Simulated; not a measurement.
A run for the program: R-PBE0/def2-TZVPPD on H2S (SMILES S). Files ending in .json are basis or fitting sets from the Basis Set Exchange.

Input:
```yaml
crystal:
  periodic: [false, false, false]
  atoms:
    - {symbol: S, position_ang: [0.29857264, 0.13114982, -0.13144644]}
    - {symbol: H, position_ang: [0.51332135, 0.25786417, 1.20852788]}
    - {symbol: H, position_ang: [0.57665370, -1.18196172, -0.12453179]}
basis:
  gaussian:
    orbitals: def2-TZVPPD.json
hamiltonian:
  xc: {name: PBE0}
scf: {lower_state_search: off}
```

Question: What total energy does the run end on?

Answer: -399.2633 hartree.
